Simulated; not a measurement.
# C2H3F (SMILES C=CF): CCSDT(Q)/B/MIDI (sfX2C, density fitting with def2-universal-jkfit)

Aim: the vertical singlet–triplet gap of C2H3F at CCSDT(Q)/B/MIDI (sfX2C, density fitting with def2-universal-jkfit), from 2 runs. 

Program for the calculation: unnamed code.

8 further runs of the same task are left out: 3 for a known fault of the program, 2 that didn't finish, 3 set aside as unsound or not needed.

## 1. The system as given

C2H3F has 6 atoms, charge 0, and is taken as a singlet. As SMILES, `C=CF`. The coordinates come from a PBE0-D4/def2-TZVP relaxation.

Bond lengths: C1–C2 1.316 Å, C2–F3 1.336 Å, C1–H4 1.082 Å, C1–H5 1.081 Å, C2–H6 1.084 Å. Angles: C1–C2–F3 122.3°, C1–C2–H6 125.7°, F3–C2–H6 112.0°, C2–C1–H4 121.6°, C2–C1–H5 119.2°, H4–C1–H5 119.2°.

## 2. The energy at CCSDT(Q)/B/MIDI (sfX2C, density fitting with def2-universal-jkfit)

Input file in.yaml:

```yaml
crystal:
  periodic: [false, false, false]
  atoms:
    - {symbol: C, position_ang: [-0.536200, 0.076400, -0.442800]}
    - {symbol: C, position_ang: [0.490000, -0.016300, 0.376600]}
    - {symbol: F, position_ang: [0.966200, -1.192400, 0.795500]}
    - {symbol: H, position_ang: [-1.043900, -0.803300, -0.816600]}
    - {symbol: H, position_ang: [-0.880200, 1.054100, -0.749700]}
    - {symbol: H, position_ang: [1.046100, 0.817400, 0.790700]}
basis:
  gaussian:
    orbitals: MIDI.json
    fitting: {mean_field: def2-universal-jkfit}
hamiltonian:
  pseudopotentials: {relativity: scalar}
correlation:
  method: ccsdt_q_b
output: {orbitals: {seedname: orbitals}}
```

The basis set MIDI is read from a file made from the Basis Set Exchange's data (not shown).

On the command line:

```sh
dft run in.yaml --threads 1 --pin off --max-ram 2610MiB --events-out events.jsonl --progress --plain --runs-dir runs
```

Output:

```text
Warning: RAYON_NUM_THREADS=1 ignored (pool sized by the plan → 1); use --threads N
Functional definition: HF
  name "HF"
  exchange = exact_x
  correlation = 0
281 factors; integrals over basis functions are off by at most 1.6e-2 eV
mean field evaluation 1: about -4786.4672 eV, gradient 2.2e1 eV
mean field evaluation 2: about -4787.5543 eV, gradient 1.0e1 eV
mean field evaluation 4: about -4787.7833 eV, gradient 4.2e-1 eV
mean field evaluation 8: about -4786.4660 eV, gradient 2.2e1 eV
mean field -4787.78434422 eV, -175.9478293734 hartree, gradient 1.0e-6 eV, S^2 0.000000; 0 other end points of the search recorded, 0 dependent functions left out
3 core orbitals not correlated: weight in the atoms' cores, before any rotation towards them, 1.000 or more for the frozen orbitals, at most 0.000 for the correlated occupied ones
reference -4787.78434422 eV, -175.9478293734 hartree; 9, 9 occupied and 21, 21 virtual orbitals, 281 factors
second order -8.01374383 eV of doubles, -0.00000000 eV of singles
cycle   1  -8.25446248 eV  change   -2.4e-1 eV  update   8.6e-2
cycle   2  -8.64373501 eV  change   -3.9e-1 eV  update   4.1e-2
cycle   3  -8.87632917 eV  change   -2.3e-1 eV  update   2.1e-2
cycle   4  -8.87204134 eV  change    4.3e-3 eV  update   7.2e-3
cycle   5  -8.86383035 eV  change    8.2e-3 eV  update   3.0e-3
cycle   6  -8.86636255 eV  change   -2.5e-3 eV  update   1.1e-3
cycle   7  -8.86687488 eV  change   -5.1e-4 eV  update   4.0e-4
cycle   8  -8.86680059 eV  change    7.4e-5 eV  update   1.9e-4
cycle   9  -8.86679853 eV  change    2.1e-6 eV  update   5.9e-5
cycle  10  -8.86684650 eV  change   -4.8e-5 eV  update   2.6e-5
cycle  11  -8.86681115 eV  change    3.5e-5 eV  update   1.0e-5
cycle  12  -8.86681168 eV  change   -5.3e-7 eV  update   3.6e-6
cycle  13  -8.86680807 eV  change    3.6e-6 eV  update   1.3e-6
cycle  14  -8.86680761 eV  change    4.6e-7 eV  update   4.7e-7
perturbative correction -0.01510868 eV, -0.0005552337 hartree
Total energy: -4796.66626052 eV, -176.2742337768 hartree
Relativity: scalar
```

Run time: 9.9 s. Hardware: 1 thread of Arm Neoverse V1, shared host; peak memory 0.25 GiB.

## 3. The triplet, same level

in.yaml, as its differences from that of step 2:

```diff
@@ -13,2 +13,5 @@
     fitting: {mean_field: def2-universal-jkfit}
+magnetization:
+  spin_polarized: true
+  initial_magnetization: 2
 hamiltonian:
```

The basis set MIDI is read from a file made from the Basis Set Exchange's data (not shown).

On the command line:

```sh
dft run in.yaml --threads 1 --pin off --max-ram 2610MiB --events-out events.jsonl --progress --plain --runs-dir runs
```

Output:

```text
Warning: RAYON_NUM_THREADS=1 ignored (pool sized by the plan → 1); use --threads N
[... 4 set-up lines as earlier in the session ...]
281 factors; integrals over basis functions are off by at most 1.6e-2 eV
mean field evaluation 1: about -4782.8602 eV, gradient 1.2e1 eV
mean field evaluation 2: about -4783.8503 eV, gradient 3.9e0 eV
mean field evaluation 4: about -4784.0097 eV, gradient 9.5e-1 eV
mean field evaluation 8: about -4784.0290 eV, gradient 9.8e-7 eV
mean field -4784.02901117 eV, -175.8098234292 hartree, gradient 9.8e-7 eV, S^2 2.019682; 0 other end points of the search recorded, 0 dependent functions left out
3 core orbitals not correlated: weight in the atoms' cores, before any rotation towards them, 1.000 or more for the frozen orbitals, at most 0.000 for the correlated occupied ones
reference -4784.02901117 eV, -175.8098234292 hartree; 10, 8 occupied and 20, 22 virtual orbitals, 281 factors
second order -6.86030949 eV of doubles, -0.00000000 eV of singles
cycle   1  -7.21897016 eV  change   -3.6e-1 eV  update   7.8e-2
cycle   2  -7.55512822 eV  change   -3.4e-1 eV  update   3.3e-2
cycle   3  -7.74165701 eV  change   -1.9e-1 eV  update   2.2e-2
cycle   4  -7.74079391 eV  change    8.6e-4 eV  update   8.2e-3
cycle   5  -7.74077471 eV  change    1.9e-5 eV  update   4.8e-3
cycle   6  -7.74380360 eV  change   -3.0e-3 eV  update   2.0e-3
cycle   7  -7.74408232 eV  change   -2.8e-4 eV  update   1.1e-3
cycle   8  -7.74403091 eV  change    5.1e-5 eV  update   6.3e-4
cycle   9  -7.74429312 eV  change   -2.6e-4 eV  update   3.8e-4
cycle  10  -7.74438413 eV  change   -9.1e-5 eV  update   1.8e-4
cycle  11  -7.74424649 eV  change    1.4e-4 eV  update   9.6e-5
cycle  12  -7.74432133 eV  change   -7.5e-5 eV  update   4.4e-5
cycle  13  -7.74435107 eV  change   -3.0e-5 eV  update   1.7e-5
cycle  14  -7.74437151 eV  change   -2.0e-5 eV  update   9.3e-6
cycle  15  -7.74437970 eV  change   -8.2e-6 eV  update   4.9e-6
cycle  16  -7.74438025 eV  change   -5.4e-7 eV  update   2.6e-6
cycle  17  -7.74437885 eV  change    1.4e-6 eV  update   1.5e-6
perturbative correction -0.00950106 eV, -0.0003491577 hartree
Total energy: -4791.78289109 eV, -176.0947732603 hartree
Relativity: scalar
```

Wall time 41 s (1 thread of Arm Neoverse V1, shared host); peak memory 0.63 GiB.

## 4. Results

Level: CCSDT(Q)/B/MIDI (sfX2C, density fitting with def2-universal-jkfit), 3 core orbitals frozen.

```
                                                           quantity          value
                                              singlet: total energy  -176.27423 Eh
                       singlet: HOMO energy (Hartree–Fock orbitals)      -10.35 eV
                       singlet: LUMO energy (Hartree–Fock orbitals)        5.03 eV
                     singlet: HOMO–LUMO gap (Hartree–Fock orbitals)       15.38 eV
               singlet: correlation energy (3 core orbitals frozen)     -326.4 mEh
                                             singlet: T1 diagnostic          0.011
                                              triplet: total energy  -176.09477 Eh
triplet: HOMO energy (Hartree–Fock orbitals) (highest over α and β)       -6.60 eV
 triplet: LUMO energy (Hartree–Fock orbitals) (lowest over α and β)        1.37 eV
               triplet: correlation energy (3 core orbitals frozen)     -284.9 mEh
                         triplet: ⟨S²⟩ of the reference determinant          2.020
                                             triplet: T1 diagnostic          0.015
                   vertical energy of the triplet above the singlet       4.883 eV
```

In words: At this shape the triplet lies 4.88 eV (471 kJ/mol) above the singlet.
